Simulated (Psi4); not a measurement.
# MP2/def2-TZVP run of MgNH3S (SMILES [NH2][Mg][SH])

What is the vertical ionisation energy of MgNH3S at MP2/def2-TZVP? 

The calculation is run with Psi4 1.11.

## 1. Starting point

MgNH3S: 6 atoms, total charge 0, spin state singlet. As SMILES, `[NH2][Mg][SH]`. The coordinates come from a PBE0-D4/def2-TZVP relaxation.

Bond lengths: N1–Mg2 1.879 Å, Mg2–S3 2.290 Å, N1–H4 1.009 Å, N1–H5 1.009 Å, S3–H6 1.345 Å. Angles: N1–Mg2–S3 179.2°, Mg2–N1–H4 126.4°, Mg2–N1–H5 126.4°, Mg2–S3–H6 92.8°, H4–N1–H5 107.3°.

## 2. The energy at MP2/def2-TZVP

Contents of calc.inp:

```
memory 1600 MB

molecule {
  0 1
  N     -1.94981942     0.36585098    -2.10798949
  Mg     0.08843918    -0.00094486     0.77648846
  S      2.52788664    -0.43558187     4.32482721
  H     -2.22704224     1.97022846    -3.09971776
  H     -2.96365748    -1.00684608    -2.95798830
  H      4.60375078    -1.01364909     2.97726351
  units au
  symmetry c1
}

set {
  basis           def2-TZVP
  reference       rhf
  puream          true
  e_convergence   1e-09
  d_convergence   1e-08
  scf_type        pk
  num_frozen_docc 7
  mp2_type        conv
}

e_tot = energy("mp2")
print_variables()
```

The run is started by

```sh
$ psi4 -n 1 calc.inp calc.out
```

calc.out:

```text
[...]
  Running in c1 symmetry.
[...]
  Nuclear repulsion =  107.954577236883964
[...]
  Multiplicity = 1
[...]
  Nalpha       = 19
  Nbeta        = 19
[...]
    Number of basis functions: 118
[...]
   @RHF iter   1:  -653.24049480080316   -8.33301e-01   5.62618e-03 ADIIS/DIIS
[...]
   @RHF iter  12:  -653.43685918624590   -2.95586e-12   2.72580e-09 DIIS
[...]
    Orbital Energies [Eh]
    ---------------------
    Doubly Occupied:
       1A    -91.915037     2A    -49.031658     3A    -15.495029
       4A     -8.921241     5A     -6.602717     6A     -6.601746
       7A     -6.601286     8A     -3.775913     9A     -2.296588
      10A     -2.296397    11A     -2.295029    12A     -1.065120
      13A     -0.916601    14A     -0.599720    15A     -0.517434
      16A     -0.501642    17A     -0.395874    18A     -0.362382
      19A     -0.357065
[...]
  @RHF Final Energy:  -653.43685918624590
   => Energetics <=
    Nuclear Repulsion Energy =            107.9545772368839636
    One-Electron Energy =               -1121.6859167142183651
    Two-Electron Energy =                 360.2944802910884619
    Total Energy =                       -653.4368591862458970
[...]
 Multipole Moments:
 ------------------------------------------------------------------------------------
     Multipole            Electronic (a.u.)      Nuclear  (a.u.)        Total (a.u.)
 ------------------------------------------------------------------------------------
 L = 1.  Multiply by 2.5417464519 to convert [e a0] to [Debye]
 Dipole X            :          1.1762564           -1.3897568           -0.2135005
 Dipole Y            :         -0.1357668            0.1518444            0.0160777
 Dipole Z            :          3.2535375           -4.0268036           -0.7732661
 Magnitude           :                                                    0.8023599
[...]
	SCS-MP2 Total Energy (a.u.)        :  -654.01380107472505
	SOS-MP2 Total Energy (a.u.)        :  -653.96522827763874
	SCSN-MP2 Total Energy (a.u.)       :  -653.69332355486188
[...]
	SOS-PI-MP2 Total Energy (a.u.)     :  -654.05328979287094
[...]
	MP2 Total Energy (a.u.)            :  -654.02288515366558
[...]
```

Run time: 7.5 s. Hardware: 1 thread of Intel Xeon 6975P-C (Granite Rapids), shared host; peak memory 0.97 GiB.

## 3. The doublet cation, same level

Contents of job.json:

```json
{
 "schema_name": "qcschema_input",
 "schema_version": 1,
 "molecule": {
  "schema_name": "qcschema_molecule",
  "schema_version": 2,
  "symbols": ["N", "Mg", "S", "H", "H", "H"],
  "geometry": [-1.94981942, 0.36585098, -2.10798949, 0.08843918, -0.00094486, 0.77648846, 2.52788664, -0.43558187, 4.32482721, -2.22704224, 1.97022846, -3.09971776, -2.96365748, -1.00684608, -2.9579883, 4.60375078, -1.01364909, 2.97726351],
  "molecular_charge": 1,
  "molecular_multiplicity": 2,
  "fix_symmetry": "c1",
  "fix_com": true,
  "fix_orientation": true
 },
 "driver": "energy",
 "model": {
  "method": "mp2",
  "basis": "def2-TZVP"
 },
 "keywords": {
  "reference": "uhf",
  "puream": true,
  "e_convergence": 1e-09,
  "d_convergence": 1e-08,
  "scf_type": "pk",
  "num_frozen_docc": 7,
  "mp2_type": "conv",
  "maxiter": 200
 }
}
```

The run is started by

```sh
$ psi4 --qcschema job.json -n 1 --memory 1600MB
```

stdout:

```text
[...]
  Running in c1 symmetry.
[...]
  Nuclear repulsion =  107.954577236883978
[...]
  Multiplicity = 2
[...]
  Nalpha       = 19
  Nbeta        = 18
[...]
    Number of basis functions: 118
[...]
   @UHF iter   1:  -652.94738131516942   -5.40187e-01   5.34998e-03 ADIIS/DIIS
[...]
   @UHF iter  14:  -653.13185905195928   -9.09495e-12   7.82045e-09 DIIS
[...]
   @S^2 Observed:                7.636194617E-01
[...]
    Orbital Energies [Eh]
    ---------------------
    Alpha Occupied:
       1A    -92.267397     2A    -49.248082     3A    -15.638438
       4A     -9.272262     5A     -6.968378     6A     -6.949423
       7A     -6.948483     8A     -3.991173     9A     -2.511870
      10A     -2.511172    11A     -2.510351    12A     -1.275638
      13A     -1.202932    14A     -0.827118    15A     -0.746847
      16A     -0.736628    17A     -0.718683    18A     -0.641782
      19A     -0.500657
    Alpha Virtual:
      20A     -0.143458    21A     -0.100544    22A     -0.099005
      23A     -0.073047    24A     -0.009852    25A      0.008355
[...]
  @UHF Final Energy:  -653.13185905195928
   => Energetics <=
    Nuclear Repulsion Energy =            107.9545772368839778
    One-Electron Energy =               -1112.1920372485508324
    Two-Electron Energy =                 351.1056009597075445
    Total Energy =                       -653.1318590519592817
  UHF NO Occupations:
  HONO-2 :   17  A 1.9995454
  HONO-1 :   18  A 1.9939998
[...]
 Multipole Moments:
 ------------------------------------------------------------------------------------
     Multipole            Electronic (a.u.)      Nuclear  (a.u.)        Total (a.u.)
 ------------------------------------------------------------------------------------
 L = 1.  Multiply by 2.5417464519 to convert [e a0] to [Debye]
 Dipole X            :        -25.2804724           27.2717715            1.9912992
 Dipole Y            :          4.0918830           -4.4699581           -0.3780751
 Dipole Z            :        -57.9354648           60.6787279            2.7432631
 Magnitude           :                                                    3.4108218
[...]
	SCS-MP2 Total Energy (a.u.)        :  -653.67015649140035
	SOS-MP2 Total Energy (a.u.)        :  -653.62560513002450
	SCSN-MP2 Total Energy (a.u.)       :  -653.36709024002391
[...]
	SOS-PI-MP2 Total Energy (a.u.)     :  -653.70789614303544
[...]
	MP2 Total Energy (a.u.)            :  -653.67696820114134
[...]
```

The result, in JSON:

```text
{
 "driver": "energy",
 "model": {
  "method": "mp2",
  "basis": "def2-TZVP"
 },
 "success": true,
 "return_result": -653.6769682011413,
 "properties": {
  "calcinfo_nbasis": 118,
  "calcinfo_nmo": 118,
  "calcinfo_nalpha": 19,
  "calcinfo_nbeta": 18,
  "calcinfo_natom": 6,
  "nuclear_repulsion_energy": 107.95457723688398,
  "return_energy": -653.6769682011413,
  "scf_one_electron_energy": -1112.1920372485508,
  "scf_two_electron_energy": 351.10560095970754,
  "scf_dipole_moment": [1.991299150013738, -0.37807512324069226, 2.7432630623504366],
  "scf_total_energy": -653.1318590519593,
  "scf_iterations": 14,
  "mp2_same_spin_correlation_energy": -0.1336540841276308,
  "mp2_opposite_spin_correlation_energy": -0.41145506505436774,
  "mp2_singles_energy": 0.0,
  "mp2_doubles_energy": -0.5451091491819986,
  "mp2_correlation_energy": -0.5451091491820534,
  "mp2_total_energy": -653.6769682011413
 }
}
```

It took 10 s on 1 thread of Intel Xeon 6975P-C (Granite Rapids), shared host; peak memory 0.97 GiB.

## 4. Summary of results

Level: MP2/def2-TZVP, 7 core orbitals frozen.

| quantity | value |
| --- | --- |
| singlet MgNH3S: total energy | -654.02289 Eh |
| singlet MgNH3S: HOMO energy (Hartree–Fock orbitals) | -9.72 eV |
| singlet MgNH3S: LUMO energy (Hartree–Fock orbitals) | 1.06 eV |
| singlet MgNH3S: HOMO–LUMO gap (Hartree–Fock orbitals) | 10.77 eV |
| singlet MgNH3S: correlation energy (7 core orbitals frozen) | -586.0 mEh |
| doublet cation: total energy | -653.67697 Eh |
| doublet cation: HOMO energy (Hartree–Fock orbitals) (highest over α and β) | -13.62 eV |
| doublet cation: LUMO energy (Hartree–Fock orbitals) (lowest over α and β) | -7.17 eV |
| doublet cation: correlation energy (7 core orbitals frozen) | -545.1 mEh |
| doublet cation: ⟨S²⟩ of the reference determinant | 0.764 |
| vertical ionisation energy (to the doublet cation) | 9.413 eV |

**Reading.** Removing an electron at fixed nuclei costs 9.41 eV (217 kcal/mol).
